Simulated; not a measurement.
Input file:

```yaml
crystal:
  periodic: [false, false, false]
  atoms:
    - {symbol: Si, position_ang: [0.000000, 0.000000, 0.000000]}
    - {symbol: Al, position_ang: [0.000000, 0.000000, 2.416200]}
basis:
  gaussian: {orbitals: cc-pVDZ}
magnetization: {spin_polarized: false, initial_magnetization: 1}
correlation: {method: fic_mrcisd_q, electrons: outside_noble_gas, active_space: {window: {electrons: 7, orbitals: 8}, shells: [{species: Al, l: s, shell: 3}, {species: Al, l: p, shell: 3}, {species: Si, l: s, shell: 3}, {species: Si, l: p, shell: 3}]}}
```

```sh
$ dft run in.yaml --threads 1 --pin off --events-out ev --progress --plain --max-ram 2393MiB
```

Output:

```
659 factors; integrals over basis functions are off by at most 1.1e-7 eV
mean field evaluation 1: about -14440.7704 eV, gradient 7.1e0 eV
mean field evaluation 2: about -14440.8403 eV, gradient 7.1e0 eV
mean field evaluation 4: about -14441.2678 eV, gradient 1.1e0 eV
mean field evaluation 8: about -14441.2919 eV, gradient 2.5e-1 eV
mean field evaluation 16: about -14441.3836 eV, gradient 7.6e-1 eV
mean field evaluation 32: about -14441.9831 eV, gradient 9.5e-4 eV
mean field evaluation 64: about -14441.2952 eV, gradient 1.0e-6 eV
mean field evaluation 96: about -14441.2952 eV, gradient 4.5e-6 eV
mean field evaluation 128: about -14441.9798 eV, gradient 1.6e-1 eV
mean field evaluation 160: about -14441.6989 eV, gradient 9.4e-1 eV
mean field evaluation 192: about -14441.9775 eV, gradient 1.7e-1 eV
mean field evaluation 224: about -14441.2937 eV, gradient 1.6e-1 eV
mean field -14441.98307731 eV, -530.7330889635 hartree, gradient 8.1e-7 eV, S^2 0.750000; 16 other end points of the search recorded, 0 dependent functions left out
reference -14441.98307731 eV, -530.7330889635 hartree; 14, 13 occupied and 22, 23 virtual orbitals, 659 factors
state -14443.71242370 eV, -530.7966412711 hartree
contracted CI cycle   1: correlation 0.00000000 eV, 0.0000000000 hartree, residual 8.48e0 eV
contracted CI cycle   2: correlation -2.11854520 eV, -0.0778551003 hartree, residual 1.90e0 eV
contracted CI cycle   3: correlation -2.20922862 eV, -0.0811876545 hartree, residual 4.00e-1 eV
contracted CI cycle   4: correlation -2.21332367 eV, -0.0813381447 hartree, residual 9.34e-2 eV
contracted CI cycle   5: correlation -2.21354755 eV, -0.0813463720 hartree, residual 2.51e-2 eV
contracted CI cycle   6: correlation -2.21356417 eV, -0.0813469827 hartree, residual 6.85e-3 eV
contracted CI cycle   7: correlation -2.21356538 eV, -0.0813470274 hartree, residual 1.97e-3 eV
contracted CI cycle   8: correlation -2.21356549 eV, -0.0813470312 hartree, residual 5.74e-4 eV
state -14443.71242370 eV, -530.7966412711 hartree; corrected -14446.08997067 eV, -530.8840145108 hartree
Total energy: -14446.08997067 eV, -530.8840145108 hartree
Checks for a lower state left out: starts, orbital_swaps
```

Natural occupations: 1.9720 1.8344 1.8287 0.9757 0.1720 0.1502 0.0486 0.0185.

Ran on 1 thread of Arm Neoverse N1, shared host: 9 s wall, 0.19 GiB peak host memory.
